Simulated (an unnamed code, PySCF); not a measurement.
Molecule: sum formula Si2N2H8 (charge 0, singlet). 
Coordinates optimised at B3LYP-D3(BJ)/def2-TZVP (unnamed code):
SMILES: N[SiH2][SiH2]N
```xyz
12

N     -1.5628     0.1500     1.1628
Si    -1.1791    -0.3618    -0.4480
Si     1.1313     0.0320    -0.6641
N      1.6528     0.4706     0.9295
H     -2.4916     0.0239     1.5356
H     -1.1507     1.0057     1.5034
H     -1.5239    -1.8019    -0.5579
H     -1.9335     0.3221    -1.5390
H      1.4325     1.1718    -1.5668
H      1.8131    -1.1530    -1.2625
H      2.6048     0.7575     1.0990
H      1.2889    -0.0520     1.7122
```


Quantity: enthalpy of formation at 298 K (from the atomisation energy, B3LYP-D3(BJ)/def2-TZVP harmonic zero-point and thermal terms from PySCF, and the atoms' enthalpies of formation in the G2/97 table, which holds older values for B and Si; no spin-orbit terms, and no core term in the frozen-core levels), in kcal/mol. Valence correlation only, unless marked. UHF or UKS for open shells. No spin-orbit coupling. Non-relativistic. The coupled-cluster limit lacks core correlation, which all-electron functionals hold. CBS(X,Y): correlation extrapolated as X^-3; Hartree-Fock from the larger set.

```json
[
 {"level": "HF/aug-cc-pV(D+d)Z", "program": "unnamed code", "enthalpy of formation at 298 K (kcal/mol)": "263.8"},
 {"level": "BLYP-D3(BJ)/def2-TZVPD", "program": "unnamed code + dftd3", "enthalpy of formation at 298 K (kcal/mol)": "-19.6"}
]
```

Task: Estimate the value at CCSD(T)/CBS(aug-cc-pV(T+d)Z,aug-cc-pV(Q+d)Z) as computed with the unnamed code.

Result: -22.5 kcal/mol
